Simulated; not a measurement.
Compare A (`CC1=C(N)C1`) with its isomer B (`C#CCNC`).

Isolated molecules relaxed with PBE0-D4/def2-TZVP; ΔE leaves out vibrations. CCSD(T)/CBS adds triple-zeta CCSD(T) − MP2 to the extrapolated MP2 energy (def2 sets, frozen cores). Functionals use def2-TZVPP. B3LYP here is the variant with VWN-RPA as its local correlation; programs differ in this. Each species was taken in one conformer, which may not be the lowest.

Question: Which is lower in electronic energy at CCSD(T)/CBS, and by how much? (Best estimate.)

Answer: The calculation gave: B, by 2.8 kcal/mol.

Question: Give E(B) − E(A) in kcal/mol with B2PLYP, CCSD(T)/def2-TZVPP, PBE-D4, B3LYP-D4, CCSD/def2-TZVPP, r2SCAN-D4, B3LYP. (Best estimate.)

Answer: The calculation gave: B2PLYP -1.5, CCSD(T)/def2-TZVPP -3.0, PBE-D4 6.2, B3LYP-D4 0.0, CCSD/def2-TZVPP -3.3, r2SCAN-D4 3.9, B3LYP 0.2. The order is the other way round with PBE-D4, r2SCAN-D4, B3LYP.

Largest T1 diagnostic: 0.011.

In def2-TZVPP, CCSD(T) changes the Hartree–Fock value by +2.7 kcal/mol (the triples alone add +0.3 kcal/mol) and MP2 changes it by +4.4 kcal/mol.

Wall times of runs on species here (12 atoms): PBE-D4/def2-TZVPP single point (2 runs), 2.6 to 3.8 s each; CCSD(T)/def2-TZVPP single point (2 runs), 2.6 to 3.7 min each. They ran on 4 threads of Arm Neoverse N1 or Arm Neoverse V1. The hosts were shared, so the times are rough. The program was a development build.
